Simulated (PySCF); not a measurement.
Isomers of C5H10. Computed with PBE0-D3(BJ)/def2-SVP geometry optimisation, gas phase (PySCF). One conformer each; no zero-point energy, no entropy. No frequencies were run at this level. Point groups hold within 0.08 Å.

Question: Order them by energy at this level, lowest first, and give relative energies in kcal/mol.
A. `[CH2:1]=[CH:2][CH2:3][CH2:4][CH3:5]` with C1–C2–C3–C4 119°, C2–C3–C4–C5 179°
B. `[CH3:1]/[CH:2]=[CH:3]\[CH2:4][CH3:5]` with C2–C3–C4–C5 -116°
C. 2-methyl-2-butene (`CC=C(C)C`)
D. `C[C@@H]1C[C@@H]1C`
E. `[CH3:1][CH2:2][CH:3]1[CH2:4][CH2:5]1` with C1–C2–C3–C4 -82°

Answer: C (0.0), B (3.6), D (4.7), E (5.6), A (5.8).

Neighbours under 2.5 kcal/mol apart (C/C=C\CC and C[C@@H]1C[C@@H]1C; C[C@@H]1C[C@@H]1C and CCC1CC1; CCC1CC1 and C=CCCC) can change places with a better method, another conformer or zero-point energy.

```tsv
SMILES	E (Eh)	E rel (kcal/mol)	dipole (D)	point group	A, B, C (MHz)
CC=C(C)C	-196.16183	0.0	0.22	near Cs	8070, 3526, 2571
C/C=C\CC	-196.15616	3.6	0.26	C1	10872, 2609, 2379
C[C@@H]1C[C@@H]1C	-196.15433	4.7	0.13	Cs	7139, 4443, 3341
CCC1CC1	-196.15292	5.6	0.11	C1	11889, 3124, 2814
C=CCCC	-196.15264	5.8	0.41	C1	18198, 2121, 2089
```

How do the relative energies change in single points at PBE0/pcSseg-1 (no added dispersion term) on the same geometries?

```tsv
SMILES	PBE0-D3(BJ)/def2-SVP (kcal/mol)	PBE0/pcSseg-1 (kcal/mol)	shift
CC=C(C)C	0.0	0.0	0.0
C/C=C\CC	3.6	3.2	-0.4
C[C@@H]1C[C@@H]1C	4.7	6.1	+1.4
CCC1CC1	5.6	6.8	+1.2
C=CCCC	5.8	5.1	-0.7
```

Each column counts from its own lowest isomer. The lowest isomer stays, but the order above it changes; the largest shift is 1.4 kcal/mol.

Wall times with 15 atoms in the input: PBE0/pcSseg-1 NMR shielding (5 runs), 8 to 15 s each; PBE0-D3(BJ)/def2-SVP geometry optimisation (5 runs), 19 to 47 s each. They ran on one thread of various Arm Neoverse and Intel Xeon processors (where recorded). The times give a sense of scale, and aren't a controlled comparison. Some hosts were shared with other jobs.
